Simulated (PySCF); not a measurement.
Molecule: `InChI=1S/C5H8Cl/c1-2-3-4-5-6/h2-3H,1,4-5H2/q+1`.

Bonds (- single, = double, # triple, : aromatic): C1=C2, C2-C3, C3-C4, C4-C5, C5-Cl6. C1 carries H7, H8; C2 carries H9; C3 carries H10; C4 carries H11, H12; C5 carries H13, H14. Formal charges: C3 +1.

Total charge +1. H8 is cis to C3; H7 is trans to C3.

Frames of a GFN2-xTB Langevin trajectory at 200 K; GIAO PBE0/pcSseg-1 shieldings in PySCF 2.14, gas phase, non-relativistic; equivalent atoms averaged within each frame.

Referencing at the same level of theory: TMS for 13C (186.93 ppm), 1H (31.72 ppm); 35Cl (949.78 ppm) against HCl. The references are static minima.

**Question.** How do the shifts (ppm) fluctuate along the trajectory?

**Answer.** 
```tsv
time (fs)	C3	C1	C2	C4	C5	Cl6	H10	H7	H8	H9
250	257.3	208.3	155.6	61.9	54.4	389	10.63	8.94	8.89	8.34
425	274.0	224.8	163.8	68.3	54.2	280	11.06	10.18	9.29	8.74
625	277.2	193.6	148.6	71.6	58.5	279	11.08	8.65	8.58	8.19
800	273.6	206.4	148.3	66.7	52.5	278	10.33	9.54	9.17	8.54
1000	278.2	199.1	155.3	63.6	56.9	315	11.23	9.35	9.02	8.33
mean of frames	272.1	206.5	154.3	66.4	55.3	308	10.86	9.33	8.99	8.43
standard deviation	8.5	11.8	6.3	3.8	2.4	48	0.37	0.59	0.28	0.21
```

5 frames give an uncertainty of the mean of about the standard deviation over 2.2 at best, since frames this close in time may not be independent; classical motion lacks zero-point vibration, and the reference would need the same averaging.

Run times: 5 timed runs behind this (PBE0/pcSseg-1 NMR shielding; inputs of 14 atoms) took 13 to 19 s of wall time each (median 13 s), on one thread of Arm Neoverse V1. The hosts were shared, so the times are rough.
